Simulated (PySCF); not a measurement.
CHF3, SMILES FC(F)F, point group C3v.

Level: B3LYP/pcSseg-1 in PySCF (density fitting, grid level 2); geometry and Hessian at that level, cubic constants and property derivatives from steps of ±0.6 along each species' dimensionless normal coordinates, second-order vibrational perturbation theory. The parent has the commonest isotopes.

Equilibrium geometry (Å):

```
atom        x        y        z
  F1   1.1243  -0.4578  -0.5482
  C2   0.0113  -0.0038   0.0479
  F3  -1.0362  -0.7008  -0.4180
  F4  -0.1538   1.2859  -0.2830
  H5   0.0889  -0.1121   1.1326
```

An isotope shift is δ(isotopologue) − δ(parent), that is, the negative of the change in the averaged GIAO shielding; n counts bonds from the nearest label (0: the labelled atom itself). These are computed values; those of heavy atoms are rounded to 5 ppb, about the numerical noise. One-bond deuterium shifts of ¹³C at such levels come out too large, by a quarter to a half.

Q: What isotope shifts arise with ²H at 5?

A: 
```
nucleus  n  0 K (ppb)  100 K (ppb)
     H5  0       -137         -136
     C2  1       -280         -280
     F1  2       -955         -955
     F3  2       -955         -955
     F4  2       -955         -955
```

Q: What isotope shifts arise with ¹³C at 2?

A: 
```csv
nucleus,n,0 K (ppb),100 K (ppb)
C2,0,-35,-35
F1,1,-155,-155
F3,1,-155,-155
F4,1,-155,-155
H5,1,-3,-3
```

Q: What isotope shifts arise with ¹³C at 2, ²H at 5?

A: 
```tsv
nucleus	n	0 K (ppb)	100 K (ppb)
C2	0	-315	-315
H5	0	-140	-140
F1	1	-1115	-1110
F3	1	-1110	-1110
F4	1	-1115	-1110
```

Timing: the PySCF run behind this (5 atoms in its input) took 3.9 min on one thread of AMD EPYC 7B13, with a peak memory of 0.39 GiB. The host was shared, so the time is rough.
